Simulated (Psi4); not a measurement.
# H2O3 (SMILES OOO): HF/cc-pVTZ-DK (sfX2C, sweep point 2)

What is the energy change on altering one bond length of H2O3 at HF/cc-pVTZ-DK (sfX2C, sweep point 2)? The job is set up through a Python script.

The results are computed with Psi4 1.11.

## Step 1: The molecule

H2O3: 5 atoms, total charge 0, spin state singlet. As SMILES, `OOO`. The shape is that of a PBE0-D4/def2-TZVP optimisation. This is a higher conformer, about 11 kJ/mol above the lowest found by a separate search.

Bond lengths: O1–O2 1.403 Å, O2–O3 1.403 Å, O1–H4 0.968 Å, O3–H5 0.968 Å. Angles: O1–O2–O3 108.0°, O2–O1–H4 102.8°, O2–O3–H5 102.8°.

## Step 2: A single-point energy at HF/cc-pVTZ-DK (sfX2C, sweep point 2)

job.py reads:

```python
import psi4

psi4.set_memory(1600000000)
psi4.set_num_threads(1)
psi4.core.set_output_file('output.dat', False)

molecule = psi4.geometry("""
0 1
O     -0.968320    -0.699970    -0.146130
O     -0.133650    -0.043580     0.770240
O      1.173090    -0.066850     0.261080
H     -1.310410     0.028200    -0.685190
H      1.239280     0.782200    -0.199990
units angstrom
symmetry c1
""")

options = {'basis': 'cc-pVTZ-DK', 'puream': True, 'scf_type': 'pk', 'relativistic': 'x2c'}
psi4.set_options(options)

energy_value, wavefunction = psi4.energy("hf", return_wfn=True)
print(f'hf energy: {energy_value:.10f} Eh')
```

On the command line:

```sh
$ python job.py
```

output.dat:

```text
[...]
  Running in c1 symmetry.
[...]
  Nuclear repulsion =   79.855181660351974
[...]
  Multiplicity = 1
[...]
  Nalpha       = 13
  Nbeta        = 13
[...]
    Number of basis functions: 118
[...]
    WARNING: The X2C and Dirac Hamiltonians have substatially different eigenvalues!
             This is probably caused by the recontraction of the basis set.
[...]
   @RHF iter   1:  -225.70277248494227   -9.20298e-01   3.85961e-03 ADIIS/DIIS
[...]
   @RHF iter   9:  -225.78627378888393   -6.77311e-08   4.92278e-07 DIIS
[...]
    Orbital Energies [Eh]
    ---------------------
    Doubly Occupied:
       1A    -20.712430     2A    -20.656494     3A    -20.656470
       4A     -1.565000     5A     -1.376025     6A     -1.139186
       7A     -0.764388     8A     -0.739092     9A     -0.683186
      10A     -0.632074    11A     -0.517831    12A     -0.514506
      13A     -0.493478
[...]
  @RHF Final Energy:  -225.78627378888393
   => Energetics <=
    Nuclear Repulsion Energy =             79.8551816603519740
    One-Electron Energy =                -470.3825634906264668
    Two-Electron Energy =                 164.7411080413905893
    Total Energy =                       -225.7862737888839320
[...]
 Multipole Moments:
 ------------------------------------------------------------------------------------
     Multipole            Electronic (a.u.)      Nuclear  (a.u.)        Total (a.u.)
 ------------------------------------------------------------------------------------
 L = 1.  Multiply by 2.5417464519 to convert [e a0] to [Debye]
 Dipole X            :         -0.0571263           -0.1066163           -0.1637427
 Dipole Y            :         -0.1503011            1.2147721            1.0644710
 Dipole Z            :          0.5336795           -1.3268717           -0.7931921
 Magnitude           :                                                    1.3375589
[...]
```

The script printed:

```text
hf energy: -225.7862737889 Eh
```

It took 9.3 s on 1 thread of Intel Xeon at 2.70GHz, shared host; peak memory 0.58 GiB.

## Step 3: The distorted shape, same level

calc.py reads:

```python
import psi4

psi4.set_memory(1600000000)
psi4.set_num_threads(1)
psi4.core.set_output_file('psi4.out', False)

geom = psi4.geometry("""
0 1
O     -0.797287    -1.064029     0.123381
O      0.037383    -0.407639     1.039751
O      1.344123    -0.430909     0.530591
H     -1.310410     0.028200    -0.685190
H      1.410313     0.418141     0.069521
symmetry c1
""")

psi4.set_options(dict(puream=True, scf_type='pk', relativistic='x2c'))

energy_value, wavefunction = psi4.energy("hf/cc-pVTZ-DK", molecule=geom, return_wfn=True)
print('E =', round(energy_value, 9))
for k, v in sorted(psi4.core.scalar_variables().items()):
    print(f'{k:45s} {v:18.10f}')
```

On the command line:

```sh
$ python calc.py
```

psi4.out:

```text
[...]
  Running in c1 symmetry.
[...]
  Nuclear repulsion =   77.864885032869154
[...]
  Multiplicity = 1
[...]
  Nalpha       = 13
  Nbeta        = 13
[...]
    Number of basis functions: 118
[...]
    WARNING: The X2C and Dirac Hamiltonians have substatially different eigenvalues!
             This is probably caused by the recontraction of the basis set.
[...]
   @RHF iter   1:  -225.57889925332006   -1.08305e+00   3.84989e-03 ADIIS/DIIS
[...]
   @RHF iter  10:  -225.68093631666238   -4.65682e-08   3.95254e-07 DIIS
[...]
    Orbital Energies [Eh]
    ---------------------
    Doubly Occupied:
       1A    -20.711928     2A    -20.688306     3A    -20.654406
       4A     -1.553574     5A     -1.345651     6A     -1.105782
       7A     -0.752276     8A     -0.687688     9A     -0.678142
      10A     -0.595311    11A     -0.513644    12A     -0.506544
      13A     -0.460135
[...]
  @RHF Final Energy:  -225.68093631666238
   => Energetics <=
    Nuclear Repulsion Energy =             77.8648850328691537
    One-Electron Energy =                -466.5848861307910056
    Two-Electron Energy =                 163.0390647812594693
    Total Energy =                       -225.6809363166623825
[...]
 Multipole Moments:
 ------------------------------------------------------------------------------------
     Multipole            Electronic (a.u.)      Nuclear  (a.u.)        Total (a.u.)
 ------------------------------------------------------------------------------------
 L = 1.  Multiply by 2.5417464519 to convert [e a0] to [Debye]
 Dipole X            :          0.0697043           -0.2604412           -0.1907369
 Dipole Y            :         -0.3977335            1.5422020            1.1444685
 Dipole Z            :          0.7429580           -1.5692664           -0.8263084
 Magnitude           :                                                    1.4244207
[...]
```

On the terminal:

```text
E = -225.680936317
CURRENT ENERGY                                   -225.6809363167
CURRENT REFERENCE ENERGY                         -225.6809363167
DD SOLVATION ENERGY                                 0.0000000000
HF KINETIC ENERGY                                 225.3449612612
HF POTENTIAL ENERGY                              -451.0258975779
HF TOTAL ENERGY                                  -225.6809363167
HF VIRIAL RATIO                                     2.0014909366
NUCLEAR REPULSION ENERGY                           77.8648850329
ONE-ELECTRON ENERGY                              -466.5848861308
PCM POLARIZATION ENERGY                             0.0000000000
PE ENERGY                                           0.0000000000
SCF ITERATION ENERGY                             -225.6809363167
SCF ITERATIONS                                     10.0000000000
SCF TOTAL ENERGY                                 -225.6809363167
TWO-ELECTRON ENERGY                               163.0390647813
```

It took 13 s on 1 thread of Intel Xeon at 2.70GHz, shared host; peak memory 0.58 GiB.

## Step 4: Results

At HF/cc-pVTZ-DK (sfX2C, sweep point 2):

| quantity | value |
| --- | --- |
| first shape: total energy | -225.78627 Eh |
| first shape: dipole moment | 3.40 D |
| first shape: HOMO energy | -13.43 eV |
| first shape: LUMO energy | 3.43 eV |
| first shape: HOMO–LUMO gap | 16.86 eV |
| distorted shape: total energy | -225.68094 Eh |
| distorted shape: dipole moment | 3.62 D |
| distorted shape: HOMO energy | -12.52 eV |
| distorted shape: LUMO energy | 1.25 eV |
| distorted shape: HOMO–LUMO gap | 13.77 eV |
| energy change with the O1–H4 bond stretched from 0.968 to 1.453 Å | 2.866 eV |

With the O1–H4 bond stretched from 0.968 to 1.453 Å the energy rises by 2.87 eV (277 kJ/mol). The first shape isn't relaxed at this level, so the change isn't measured from a minimum.
